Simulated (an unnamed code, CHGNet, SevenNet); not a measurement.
1T (CdI2-type) HfTe₂: properties by level of theory

| level (code) | lattice parameter a (Å) | lattice parameter c (Å) | formation enthalpy (eV/atom) |
|---|---|---|---|
| CHGNet 0.3.0 | 3.960 | 8.952 | -1.090 |
| SevenNet-l3i5 | 4.001 | 6.935 | -0.827 |
| PBE-D4 (unnamed code) | 3.905 | 6.618 | -0.816 |
| rVV10 (unnamed code) | 4.012 | 6.745 | -0.760 |

Caveats: the cell has another shape than the first-principles one, perhaps another minimum in the same group (CHGNet 0.3.0); the cell moved over 20 % in volume from its start (CHGNet 0.3.0); the energies of CHGNet 0.3.0 can hold anion corrections fitted to measured formation enthalpies (CHGNet 0.3.0); the relaxation could not lower the start's symmetry, so the cell can be a saddle point above a distorted one (CHGNet 0.3.0, SevenNet-l3i5, PBE-D4, rVV10). The unnamed code's density-functional and Hartree–Fock values are scalar-relativistic unless marked +SOC, with PAW data made under PBE.

The computed numbers hold no vibrational or temperature effects.

The unnamed code is a first-principles code.
